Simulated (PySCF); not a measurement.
Spectrum to structure. Theory: TDDFT CAM-B3LYP/def2-SVPD, vertical, gas phase, core orbitals frozen in the response in PySCF 2.14.0, density-fitted response routines. Geometries: PBE0-D3(BJ)/def2-SVP, one conformer each.

| state | E (eV) | f |
| --- | --- | --- |
| S1 | 7.41 | 0.0010 |
| S2 | 7.74 | 0.0029 |
| S3 | 7.74 | 0.0082 |
| S4 | 8.04 | 0.012 |
| S5 | 8.45 | 0.073 |
| S6 | 8.54 | 0.046 |
| S7 | 8.64 | 0.0074 |
| S8 | 8.65 | 0.157 |
| S9 | 8.73 | 0.072 |
| S10 | 8.94 | 0.050 |

Problem. Which structure fits?
A. `CO(C)->B(F)(F)F`
B. `c1cc2occc2o1`
C. `[SiH2](F)O[SiH2]C(C)C`

Solution. C. Its S1 lies at 7.41 eV; the nearest of the others has S1 at 8.82 eV. S1 is HOMO→LUMO (67%), HOMO→LUMO+1 (18%). Löwdin shares by element: HOMO carbon 39% or more, silicon 20% or more, oxygen 9% (atoms not listed hold the other 32%); LUMO silicon 52%, oxygen 9%, hydrogen 6% or more (atoms not listed hold the other 33%). At the same level the other candidates give, for their lowest levels:
- `CO(C)->B(F)(F)F`: 8.82 eV (f 0.035); 9.44 eV (f 0.025); 9.83 eV (f 0.000); 10.35 eV (f 0.047); 10.39 eV (f 0.002); T1 8.52 eV; HOMO -11.15, LUMO 0.87 eV
- `c1cc2occc2o1`: 5.39 eV (f 0.375); 6.07 eV (f 0.014); 6.43 eV (f 0.000); 6.57 eV (f 0.000); 6.58 eV (f 0.052); T1 3.42 eV; HOMO -7.36, LUMO 0.69 eV

Shape of the structure used: `[CH3:1][CH:2]([CH3:3])[SiH2:4][O:5][SiH2:6][F:7]`: C1–C2–Si4–O5 179°, C2–Si4–O5–Si6 6°, Si4–O5–Si6–F7 1°.
Triplets come from the Tamm–Dancoff approximation.


Timing: 3 timed runs behind this (TDDFT CAM-B3LYP/def2-SVPD; inputs of 12 to 18 atoms) took 54 s to 3.6 min of wall time each, on one thread of Arm Neoverse V1 or Intel Xeon at 2.5 GHz (where recorded). Some hosts were shared, so the times are rough.
